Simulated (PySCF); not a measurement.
Simulated C 1s region for `C1C[C@H]2C[C@@H]12`, binding energy against the vacuum level.

Every computed line was given a Gaussian of 1.0 eV full width at half maximum and an area set by the number of equivalent atoms; the highest printed point is 100. Level of theory: delta-SCF UKS SCAN, pcX-2 on the ionised atom, pcseg-1 elsewhere, spin-free X2C in PySCF.

binding energy (eV), intensity and a bar:
```
    288.9          0 
    289.0          0 
    289.1          1 
    289.2          1 
    289.3          3 #
    289.4          5 #
    289.5          8 ##
    289.6         13 ####
    289.7         21 ######
    289.8         30 #########
    289.9         42 #############
    290.0         56 #################
    290.1         70 #####################
    290.2         83 #########################
    290.3         94 ############################
    290.4         99 ##############################
    290.5        100 ##############################
    290.6         95 #############################
    290.7         86 ##########################
    290.8         73 ######################
    290.9         59 ##################
    291.0         45 ##############
    291.1         33 ##########
    291.2         23 #######
    291.3         15 ####
    291.4          9 ###
    291.5          5 ##
    291.6          3 #
    291.7          2 
    291.8          1 
    291.9          0 
    292.0          0
```

Q: How many maxima does the curve show, and how many computed lines lie under it?

A: The curve has 1 maximum (at 290.5 eV). Under it lie 3 lines from 3 inequivalent carbon sites. At this width some lines have no maximum of their own.

Q: Decompose the envelope and assign each component. Numbering: `[CH2:1]1[CH2:2][C@H:3]2[CH2:4][C@@H:5]12`.

A: 
```
position (eV)  relative area  line  atoms                    environment
       290.40              2  C 1s  C3/C5  sp3 carbon at a ring junction
       290.49              1  C 1s     C4     three-membered-ring carbon
       290.51              2  C 1s  C1/C2      four-membered-ring carbon
```

Q: What are the centre and the root-mean-square width of the whole band?

A: The area-weighted mean of the lines is 290.46 eV. Their own spread about it is 0.05 eV (rms) and each Gaussian has σ = 1.0/2.355 = 0.42 eV; the variances add, which gives 0.43 eV.

The 3 C 1s values lie within 0.11 eV of each other; Gaussian lines of 0.5 eV full width would blend them into one maximum.

No satellites, vibrations or lifetime broadening are included. Atoms equivalent by their bonding share one computed value, that of the first of them. Geometry: PBE0-D3(BJ)/def2-SVP; no solvent, vibrations or thermal averaging.

Run time: the PySCF run behind this (13 atoms in its input) took 18 s (wall time) on one thread (processor not recorded).
